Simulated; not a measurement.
# BSiH (singlet): the correlation ladder at distance Si1–H3 = 2.055 Å, 6-31G

One table from this session's results is given with a row withheld; the runs are named, their logs left out.

The runs use an electronic-structure code, Gaussian basis; 6-31G, core rule «outside noble gas», up to 6 orbitals frozen.

The runs, in order: UHF; CCSD(T) on RHF; CCSD(T) on UHF; BCCD(T) on RHF; CISD; CCSDT(Q) on RHF; CCSDT(Q) on UHF; CISDTQ; CCSDTQ on RHF; CCSDTQ on UHF; CASSCF and MRCISD+Q, 2 electrons in 2 orbitals; CASSCF and NEVPT2, 2 electrons in 2 orbitals; Full CI.

29 further runs of the same task are left out: 12 for a known fault of the program, 13 that didn't finish, 4 set aside as unsound or not needed.

**The geometry**

The geometry derives from a PBE0/def2-TZVP stationary point (not a proven minimum). One bond is set to the value named and the two fragments are kept rigid.

3 atoms, charge 0, spin multiplicity 1.

Atoms are counted from 1 here; the program's logs count them from 0.

Bond lengths: Si1–B2 2.039 Å.

The first run:

Input file in.yaml:

```yaml
crystal:
  periodic: [false, false, false]
  atoms:
    - {symbol: Si, position_ang: [0.000000, 0.000000, 0.005481]}
    - {symbol: B, position_ang: [0.000000, 0.000000, 2.044037]}
    - {symbol: H, position_ang: [0.000000, 0.000000, -2.049519]}
basis:
  gaussian: {orbitals: 6-31G}
magnetization: {spin_polarized: true, initial_magnetization: 0}
hamiltonian: {xc: hf}
output: {orbitals: {seedname: orbitals}}
```

Started as:

```sh
$ dft run in.yaml --threads 1 --pin off --events-out ev --progress --plain --max-ram 2393MiB
```

Steps of the session up to this table: UHF; CCSD(T) on RHF; CCSD(T) on UHF; BCCD(T) on RHF; CISD; CCSDT(Q) on RHF; CCSDT(Q) on UHF; CISDTQ; CCSDTQ on RHF; CCSDTQ on UHF; CASSCF and MRCISD+Q, 2 electrons in 2 orbitals; CASSCF and NEVPT2, 2 electrons in 2 orbitals; Full CI.

One table of the session follows, with a row left open; its other results are not shown here.

It belongs to the step «Misses and costs». 

```
   method  from FCI (meV)
      RHF         +4441.0
     RMP2         +1596.1
     CISD          +803.7
    RCCSD          +404.3
 RCCSD(T)               ?
  BCCD(T)          +161.6
   RCCSDT           +89.8
   CISDTQ          +108.1
RCCSDT(Q)           +34.0
  RCCSDTQ            +8.3
      FCI               0
```

Estimate the missing values for RCCSD(T).

The run gave: from FCI (meV): +153.5. In the column «from FCI (meV)» it lies between CISDTQ (+108.1) and BCCD(T) (+161.6).

Not comparable, so not listed: CASSCF and MRCISD+Q, 2 electrons in 2 orbitals (they don't share determinant, frozen orbitals or solution with the rows shown, or repeat one).

To keep in mind: The report flags that the cluster equations may have other roots. Left out of the table: CASSCF pair, NEVPT2 pair (the active space lost an orbital or holds another state than full CI finds). Left out of the table: UHF, UMP2, UCCSD, UCCSD(T), UCCSDT, UCCSDT(Q), UCCSDTQ (another determinant or state than the rows shown). The program flags RCCSDTQ as in doubt, so those rows may rest on another solution; read them beside their warnings. Warnings in the runs' records: large orbital response, passed over end.

Run times: 13 timed runs behind this (inputs of 3 atoms) took 0.3 to 57 s of wall time each (median 1.3 s), on one thread of Arm Neoverse V2. Among them: BCCD(T)/6-31G, 0.69 s; CCSD(T)/6-31G (2 runs), 0.75 to 3.3 s each; CCSDT(Q)/6-31G (2 runs), 1.3 to 6.5 s each; CCSDTQ/6-31G (2 runs), 7.5 to 57 s each. The times give a sense of scale, and aren't a controlled comparison. The hosts were shared with other jobs. The program was a development build.
